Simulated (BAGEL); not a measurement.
# AlHSCl (SMILES [SH][Al][Cl]): UHF/def2-TZVP (density fitting with qzvpp-jkfit)

Aim: the vertical doublet–quartet gap of AlHSCl at UHF/def2-TZVP (density fitting with qzvpp-jkfit), from 2 runs. 

The results are computed with BAGEL 1.2.2.

## (1) The molecule

The species is AlHSCl (4 atoms), meant as a doublet with charge 0. As SMILES, `[SH][Al][Cl]`. The shape is that of a PBE0-D4/def2-TZVP optimisation.

Bond lengths: S1–Al2 2.193 Å, Al2–Cl3 2.107 Å, S1–H4 1.345 Å. Angles: S1–Al2–Cl3 115.5°, Al2–S1–H4 92.8°.

## (2) A single-point energy at UHF/def2-TZVP (density fitting with qzvpp-jkfit)

Input file job.json:

```json
{ "bagel": [

{
  "title": "molecule",
  "basis": "def2-tzvp.json",
  "df_basis": "qzvpp-jkfit",
  "angstrom": true,
  "geometry": [
    { "atom": "S", "xyz": [       0.439800,       0.984900,      -0.744700 ] },
    { "atom": "Al", "xyz": [      -0.394100,      -0.525900,       0.609100 ] },
    { "atom": "Cl", "xyz": [       0.226200,      -2.507400,       0.251000 ] },
    { "atom": "H", "xyz": [      -0.216400,       1.988100,      -0.135600 ] }
  ]
},

{ "title": "uhf", "nopen": 1 },

{ "title": "print", "file": "orbitals.molden", "orbitals": true }

]}
```

The basis set def2-TZVP is read from a file made from the Basis Set Exchange's data (not shown).

The run is started by

```
$ BAGEL_NUM_THREADS=1 BAGEL job.json > job.out
```

The log of the run:

```text
* using 1 threads per process

  ===============================================================
  ===============================================================

  *** Geometry ***

  { "atom" : "S", "xyz" : [      0.831102,      1.861191,     -1.407279 ] },
  { "atom" : "Al", "xyz" : [     -0.744741,     -0.993807,      1.151032 ] },
  { "atom" : "Cl", "xyz" : [      0.427456,     -4.738299,      0.474321 ] },
  { "atom" : "H", "xyz" : [     -0.408937,      3.756965,     -0.256247 ] },

  Number of auxiliary basis functions:      402

  Since a DF basis is specified, we compute 2- and 3-index integrals:
    o Being stored without compression. Storage requirement is 0.044 GB

  Number of basis functions:      117
  Number of electrons      :       47

    * METHOD: MOLECULE                             0.20

  *** Open-shell HF ***

  === Nuclear Repulsion ===
   156.1548843395

      * DIIS with orbital gradients will be used.

  === UHF iteration (def2-tzvp.json) ===
      0      -1099.56979659          0.01665586           0.15
      1      -1099.64022165          0.00777943           0.15
      2      -1099.65457030          0.00365582           0.15
      3      -1099.65777416          0.00092746           0.15
      4      -1099.65883835          0.00024045           0.15
      5      -1099.65891891          0.00009621           0.15
      6      -1099.65894859          0.00003097           0.15
      7      -1099.65895299          0.00001411           0.15
      8      -1099.65895440          0.00000677           0.15
      9      -1099.65895480          0.00000217           0.15
     10      -1099.65895485          0.00000093           0.15
     11      -1099.65895487          0.00000040           0.15
     12      -1099.65895487          0.00000020           0.15
     13      -1099.65895487          0.00000009           0.15
     14      -1099.65895487          0.00000005           0.15
     15      -1099.65895487          0.00000003           0.15
     16      -1099.65895487          0.00000001           0.15
     17      -1099.65895487          0.00000001           0.15
    * SCF iteration converged.

    * S^2 (UHF) is 0.7553

    * Permanent dipole moment:
           (    0.521771,    -0.568120,    -0.531121) a.u.

    * METHOD: UHF                                  2.90

    * METHOD: PRINT                                0.03

  ===============================================================
```

Run time: 3.3 s. Hardware: 1 thread of Arm Neoverse V1, shared host; peak memory 0.14 GiB.

## (3) The quartet

Input file calc.json:

```json
{ "bagel" : [

{
  "title" : "molecule",
  "basis" : "def2-tzvp.json",
  "df_basis" : "qzvpp-jkfit",
  "angstrom" : true,
  "geometry" : [
    { "atom" : "S", "xyz" : [    0.439800,    0.984900,   -0.744700 ] },
    { "atom" : "Al", "xyz" : [   -0.394100,   -0.525900,    0.609100 ] },
    { "atom" : "Cl", "xyz" : [    0.226200,   -2.507400,    0.251000 ] },
    { "atom" : "H", "xyz" : [   -0.216400,    1.988100,   -0.135600 ] }
  ]
},
{ "title" : "uhf", "nopen" : 3 },
{ "title" : "print", "file" : "orbitals.molden", "orbitals" : true }

]}
```

The basis set def2-TZVP is read from a file made from the Basis Set Exchange's data (not shown).

The run is started by

```
$ BAGEL_NUM_THREADS=1 BAGEL calc.json > calc.out
```

The log of the run:

```text
* using 1 threads per process

  ===============================================================
  ===============================================================

  *** Geometry ***

  { "atom" : "S", "xyz" : [      0.831102,      1.861191,     -1.407279 ] },
  { "atom" : "Al", "xyz" : [     -0.744741,     -0.993807,      1.151032 ] },
  { "atom" : "Cl", "xyz" : [      0.427456,     -4.738299,      0.474321 ] },
  { "atom" : "H", "xyz" : [     -0.408937,      3.756965,     -0.256247 ] },

  Number of auxiliary basis functions:      402

  Since a DF basis is specified, we compute 2- and 3-index integrals:
    o Being stored without compression. Storage requirement is 0.044 GB

  Number of basis functions:      117
  Number of electrons      :       47

    * METHOD: MOLECULE                             0.20

  *** Open-shell HF ***

  === Nuclear Repulsion ===
   156.1548843395

      * DIIS with orbital gradients will be used.

  === UHF iteration (def2-tzvp.json) ===
      0      -1099.39470442          0.01664112           0.15
      1      -1099.48795066          0.00699344           0.15
      2      -1099.50485006          0.00295691           0.15
      3      -1099.50809726          0.00098216           0.15
      4      -1099.50932490          0.00024402           0.15
      5      -1099.50940334          0.00008764           0.15
      6      -1099.50942371          0.00002589           0.15
      7      -1099.50942603          0.00000926           0.15
      8      -1099.50942643          0.00000353           0.15
      9      -1099.50942649          0.00000107           0.15
     10      -1099.50942650          0.00000048           0.15
     11      -1099.50942650          0.00000021           0.15
     12      -1099.50942651          0.00000011           0.15
     13      -1099.50942651          0.00000005           0.15
     14      -1099.50942651          0.00000003           0.15
     15      -1099.50942651          0.00000003           0.15
     16      -1099.50942651          0.00000002           0.15
     17      -1099.50942651          0.00000001           0.15
     18      -1099.50942651          0.00000001           0.15
    * SCF iteration converged.

    * S^2 (UHF) is 3.7672

    * Permanent dipole moment:
           (   -0.312146,    -2.119884,     0.831068) a.u.

    * METHOD: UHF                                  3.04

    * METHOD: PRINT                                0.03

  ===============================================================
```

Wall time 3.6 s (1 thread of Arm Neoverse V1, shared host); peak memory 0.14 GiB.

## (4) Summary of results

Level: UHF/def2-TZVP (density fitting with qzvpp-jkfit).

| quantity | value |
| --- | --- |
| doublet: total energy | -1099.65895 Eh |
| doublet: dipole moment | 2.38 D |
| doublet: ⟨S²⟩ | 0.755 |
| quartet: total energy | -1099.50943 Eh |
| quartet: dipole moment | 5.84 D |
| quartet: ⟨S²⟩ | 3.767 |
| vertical energy of the quartet above the doublet | 4.069 eV |

At this shape the quartet lies 4.07 eV (393 kJ/mol) above the doublet.
